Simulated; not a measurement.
**Nudged elastic band run: BH3O**

Input:

```yaml
crystal:
  periodic: [false, false, false]
  atoms:
    - { symbol: B, position_ang: [0.229004, -0.077822, 0.18672] }
    - { symbol: H, position_ang: [0.18892, -0.112373, 1.393816] }
    - { symbol: O, position_ang: [1.376932, -0.373424, -0.478473] }
    - { symbol: H, position_ang: [2.112147, -0.601502, 0.116008] }
    - { symbol: H, position_ang: [-0.720104, 0.213221, -0.49127] }
basis:
  gaussian: { orbitals: def2-TZVP }
hamiltonian:
  xc: pbe
  dispersion: d4
neb:
  order_check: false
  images: 5
  f_tol: 0.03
  max_iterations: 60
  final_atoms:
    - { symbol: B, position_ang: [-0.44182832, 0.10873733, 0.11448467] }
    - { symbol: H, position_ang: [1.16728886, -0.384817, 1.39577523] }
    - { symbol: O, position_ang: [1.01491533, -0.30678014, 0.43892917] }
    - { symbol: H, position_ang: [1.84722788, -0.51826799, -0.10751303] }
    - { symbol: H, position_ang: [-0.40070475, 0.1492278, -1.11487503] }
  initial_path:
    images:
      - { positions_ang: [[0.229004, -0.077822, 0.18672], [0.18892, -0.112373, 1.393816], [1.376932, -0.373424, -0.478473], [2.112147, -0.601502, 0.116008], [-0.720104, 0.213221, -0.49127]] }
      - { positions_ang: [[0.15457233, -0.04683099, 0.12307101], [0.34704687, -0.11661549, 1.33333627], [1.45192061, -0.24887529, -0.25050423], [2.04612962, -0.70981464, 0.06156937], [-0.81277043, 0.17023641, -0.54067142]] }
      - { positions_ang: [[0.08014066, -0.01583998, 0.05942202], [0.50517375, -0.12085799, 1.27285654], [1.52690921, -0.12432658, -0.02253547], [1.98011225, -0.81812727, 0.00713074], [-0.90543686, 0.12725183, -0.59007283]] }
      - { positions_ang: [[0.00570899, 0.01515102, -0.00422698], [0.66330062, -0.12510048, 1.21237682], [1.60189782, 0.00022213, 0.2054333], [1.91409487, -0.92643991, -0.04730789], [-0.99810329, 0.08426724, -0.63947425]] }
      - { positions_ang: [[-0.14347011, 0.04634646, 0.03534357], [0.8312967, -0.21167266, 1.27350962], [1.40623699, -0.10211196, 0.28326526], [1.89180587, -0.7903826, -0.06737627], [-0.79897044, 0.10592076, -0.79794118]] }
      - { positions_ang: [[-0.29264922, 0.0775419, 0.07491412], [0.99929278, -0.29824483, 1.33464242], [1.21057616, -0.20444605, 0.36109721], [1.86951687, -0.6543253, -0.08744465], [-0.59983759, 0.12757428, -0.9564081]] }
      - { positions_ang: [[-0.44182832, 0.10873733, 0.11448467], [1.16728886, -0.384817, 1.39577523], [1.01491533, -0.30678014, 0.43892917], [1.84722788, -0.51826799, -0.10751303], [-0.40070475, 0.1492278, -1.11487503]] }
```

Command:

```bash
$ dft run input.yaml --threads 1 --pin off --max-ram 2048MiB --backend cpu --events-out ev --progress --plain --runs-dir out
```

Output, in part (warnings, iteration lines, the closing report on the highest movable image, with atoms numbered from 0):

```
NEB end point (image 0): max|allowed force component| = 8.704e-3 eV/Å (the criterion of neb.relax_end_points is 1.000e-2)
NEB end point (image 6): max|allowed force component| = 2.586e-2 eV/Å (the criterion of neb.relax_end_points is 1.000e-2)
NEB iter   1: max|band force component| = 1.059e1 eV/Å  barrier→ = 5.8042 eV  barrier← = 1.1215 eV  Δτ_max = 0.2000 Å  (198 SCF iters)
NEB iter   2: max|band force component| = 2.860e0 eV/Å  barrier→ = 4.9176 eV  barrier← = 0.2348 eV  Δτ_max = 0.2000 Å  (166 SCF iters)
NEB iter   3: max|band force component| = 1.092e0 eV/Å  barrier→ = 4.8369 eV  barrier← = 0.1542 eV  Δτ_max = 0.1919 Å  (150 SCF iters)
NEB iter   4: max|band force component| = 1.620e0 eV/Å  barrier→ = 4.8419 eV  barrier← = 0.1592 eV  Δτ_max = 0.0976 Å  (150 SCF iters)
NEB iter   5: max|band force component| = 7.466e-1 eV/Å  barrier→ = 4.8560 eV  barrier← = 0.1733 eV  Δτ_max = 0.0982 Å  (138 SCF iters)
NEB iter   6: max|band force component| = 6.804e-1 eV/Å  barrier→ = 4.8754 eV  barrier← = 0.1927 eV  Δτ_max = 0.0971 Å  (136 SCF iters)
NEB iter   7: max|band force component| = 8.715e-1 eV/Å  barrier→ = 4.8987 eV  barrier← = 0.2160 eV  Δτ_max = 0.0466 Å  (142 SCF iters)
NEB iter   8: max|band force component| = 7.954e-1 eV/Å  barrier→ = 4.8920 eV  barrier← = 0.2092 eV  Δτ_max = 0.0497 Å  (141 SCF iters)
NEB iter   9: max|band force component| = 4.168e-1 eV/Å  barrier→ = 4.8817 eV  barrier← = 0.1990 eV  CI = image 5  Δτ_max = 0.1027 Å  (139 SCF iters)
NEB iter  10: max|band force component| = 4.946e-1 eV/Å  barrier→ = 4.8750 eV  barrier← = 0.1922 eV  CI = image 5  Δτ_max = 0.0505 Å  (138 SCF iters)
NEB iter  11: max|band force component| = 3.484e-1 eV/Å  barrier→ = 4.8707 eV  barrier← = 0.1879 eV  CI = image 5  Δτ_max = 0.0999 Å  (140 SCF iters)
NEB iter  12: max|band force component| = 5.331e-1 eV/Å  barrier→ = 4.8701 eV  barrier← = 0.1874 eV  CI = image 5  Δτ_max = 0.0498 Å  (141 SCF iters)
NEB iter  13: max|band force component| = 2.475e-1 eV/Å  barrier→ = 4.8699 eV  barrier← = 0.1872 eV  CI = image 5  Δτ_max = 0.0974 Å  (141 SCF iters)
NEB iter  14: max|band force component| = 4.012e-1 eV/Å  barrier→ = 4.8698 eV  barrier← = 0.1871 eV  CI = image 5  Δτ_max = 0.0491 Å  (142 SCF iters)
NEB iter  15: max|band force component| = 2.726e-1 eV/Å  barrier→ = 4.8698 eV  barrier← = 0.1871 eV  CI = image 5  Δτ_max = 0.0960 Å  (144 SCF iters)
NEB iter  16: max|band force component| = 2.002e-1 eV/Å  barrier→ = 4.8698 eV  barrier← = 0.1871 eV  CI = image 5  Δτ_max = 0.0179 Å  (145 SCF iters)
NEB iter  17: max|band force component| = 7.362e-2 eV/Å  barrier→ = 4.8698 eV  barrier← = 0.1871 eV  CI = image 5  Δτ_max = 0.0032 Å  (148 SCF iters)
NEB iter  18: max|band force component| = 7.565e-3 eV/Å  barrier→ = 4.8698 eV  barrier← = 0.1871 eV  CI = image 5  Δτ_max = 0.0000 Å  (337 SCF iters)
Total energy: -2765.75959371 eV, -101.6397903697 hartree
Atom 0 at    -0.270912     0.140329     0.207884 Å, force     0.000404    -0.000047     0.000004 eV/Å
Atom 1 at     0.863998    -0.351806     1.299777 Å, force    -0.000017     0.000022     0.000070 eV/Å
Atom 2 at     1.277697    -0.073855     0.375206 Å, force    -0.000589     0.000167     0.000087 eV/Å
Atom 3 at     1.843336    -0.692346    -0.175444 Å, force     0.000250    -0.000164    -0.000174 eV/Å
Atom 4 at    -0.527220     0.025778    -0.980621 Å, force    -0.000047     0.000022     0.000012 eV/Å
Dipole moment:     0.667401    -0.366073    -0.249046 e Å
```

The forces met the threshold. The profile has 2 maxima (images 1, 5) with wells between them (image 2): this band takes more than one step, which may be the mechanism or a detour left from its start path. Neighbouring images differ by up to 2.4 eV, so the band resolves the path poorly. A vibrational analysis at the climbing image gives one clearly imaginary mode, 1037i cm⁻¹: a first-order saddle point. The orbitals stay closed-shell, which can raise the energy where a bond breaks towards radicals; this wasn't checked here.

Final band (atoms are numbered from 1 in the order of the input):

| image | path coordinate (Å) | energy (eV) | B1–H2 (Å) | H2–O3 (Å) |
| --- | --- | --- | --- | --- |
| 0 | 0.00 | 0.00 | 1.21 | 2.23 |
| 1 | 0.59 | 0.54 | 1.21 | 2.29 |
| 2 | 1.18 | 0.28 | 1.21 | 2.18 |
| 3 | 1.77 | 0.43 | 1.19 | 1.94 |
| 4 | 2.36 | 2.81 | 1.28 | 1.53 |
| 5 | 2.95 | 4.87 | 1.65 | 1.05 |
| 6 | 3.52 | 4.68 | 2.12 | 0.97 |

Run time: 64 s on 1 thread of Intel(R) Xeon(R) Platinum 8488C (Sapphire Rapids) (shared host), peak memory 0.12 GiB.
